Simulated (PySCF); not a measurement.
# OCS (carbonyl sulfide) at CCSD(T)/ANO-RCC-MB (sfX2C)

Aim: the vertical ionisation energy of OCS (carbonyl sulfide) at CCSD(T)/ANO-RCC-MB (sfX2C), from 2 runs. The job is set up through a Python script.

The results are computed with PySCF 2.14.0.

### Step 1. The system as given

OCS has 3 atoms, charge 0, and is taken as a singlet. As SMILES, `O=C=S`. Geometry: relaxed at GFN2-xTB.

Bond lengths: O1–C2 1.154 Å, C2–S3 1.538 Å. Angles: O1–C2–S3 179.7°.

### Step 2. The energy at CCSD(T)/ANO-RCC-MB (sfX2C)

Contents of geometry.xyz:

```xyz
3

O      0.917690     0.682680     0.579560
C      0.092740     0.066300     0.058350
S     -1.010430    -0.748980    -0.637910
```

Contents of calc.py:

```python
from pyscf import gto, scf, cc

system = gto.Mole()
system.atom = 'geometry.xyz'
system.max_memory = 1860
system.basis = 'ano-rcc-mb'
system.spin = 0
system.charge = 0
system.verbose = 3
system.build()

myscf = scf.RHF(system)
myscf = myscf.x2c()
myscf.conv_tol = 1e-10
myscf.kernel()
if not myscf.converged:
    myscf = myscf.newton().run(myscf.mo_coeff, myscf.mo_occ)

mycc = cc.CCSD(myscf, frozen=7)
mycc.kernel()
e_t = mycc.ccsd_t()
etot = mycc.e_tot + e_t
print('E(%s) = %.9f' % ('CCSD(T)', etot))
```

Launch:

```
$ OMP_NUM_THREADS=1 python calc.py
```

The program printed:

```text
converged SCF energy = -511.19837184965
E(CCSD) = -511.3548116928914  E_corr = -0.1564398432412918
CCSD(T) correction = -0.0139567694292256
E(CCSD(T)) = -511.368768462
```

Run time: 1.2 s. Hardware: 1 thread of Arm Neoverse V2, shared host; peak memory 0.12 GiB.

### Step 3. The doublet cation

Contents of run.py:

```python
from pyscf import gto, scf, cc

mol = gto.M(
    atom='''
O      1.734183     1.290078     1.095210
C      0.175253     0.125289     0.110266
S     -1.909436    -1.415367    -1.205475
''',
    verbose=3,
    charge=1,
    unit='bohr',
    basis='ano-rcc-mb',
    max_memory=1860,
    spin=1,
)

mf = scf.UHF(mol)
mf = mf.x2c()
mf.conv_tol = 1e-10
mf.kernel()
if not mf.converged:
    mf = mf.newton().run(mf.mo_coeff, mf.mo_occ)

mycc = cc.CCSD(mf, frozen=7)
mycc.kernel()
e_t = mycc.ccsd_t()
e_tot = mycc.e_tot + e_t
print('E(%s) = %.9f' % ('CCSD(T)', e_tot))
```

Launch:

```
$ OMP_NUM_THREADS=1 python run.py
```

The program printed:

```text
converged SCF energy = -510.759102854985  <S^2> = 0.92961233  2S+1 = 2.1721992
E(UCCSD) = -510.9138913195541  E_corr = -0.1547884645690378
UCCSD(T) correction = -0.00608902205000127
E(CCSD(T)) = -510.919980342
```

Wall time 1.2 s (1 thread of Arm Neoverse V2, shared host); peak memory 0.12 GiB.

### Step 4. What came out

At CCSD(T)/ANO-RCC-MB (sfX2C), 7 core orbitals frozen:

| quantity | value |
| --- | --- |
| singlet OCS: total energy | -511.36877 Eh |
| singlet OCS: dipole moment (Hartree–Fock density) | 0.80 D |
| singlet OCS: HOMO energy (Hartree–Fock orbitals) | -12.57 eV |
| singlet OCS: LUMO energy (Hartree–Fock orbitals) | 2.19 eV |
| singlet OCS: HOMO–LUMO gap (Hartree–Fock orbitals) | 14.76 eV |
| singlet OCS: correlation energy (7 core orbitals frozen) | -170.4 mEh |
| singlet OCS: (T) correction | -13.96 mEh |
| singlet OCS: T1 diagnostic | 0.020 |
| doublet cation: total energy | -510.91998 Eh |
| doublet cation: HOMO energy (Hartree–Fock orbitals) (highest over α and β) | -21.42 eV |
| doublet cation: LUMO energy (Hartree–Fock orbitals) (lowest over α and β) | -11.27 eV |
| doublet cation: correlation energy (7 core orbitals frozen) | -160.9 mEh |
| doublet cation: (T) correction | -6.09 mEh |
| doublet cation: ⟨S²⟩ of the reference determinant | 0.930 |
| doublet cation: T1 diagnostic | 0.042 |
| vertical ionisation energy (to the doublet cation) | 12.212 eV |

What this shows: Removing an electron at fixed nuclei costs 12.21 eV (282 kcal/mol). In a minimal basis such a difference can be off by several eV, whatever the method. Mulliken charges (singlet OCS) of the mean-field density run from -0.36 on O1 to +0.27 on C2; they depend strongly on the basis. The triples (singlet OCS) make up 8.2 % of the correlation energy. ⟨S²⟩ (doublet cation) is 0.93 where a pure doublet has 0.75: the reference is spin-contaminated. The triples (doublet cation) make up 3.8 % of the correlation energy.
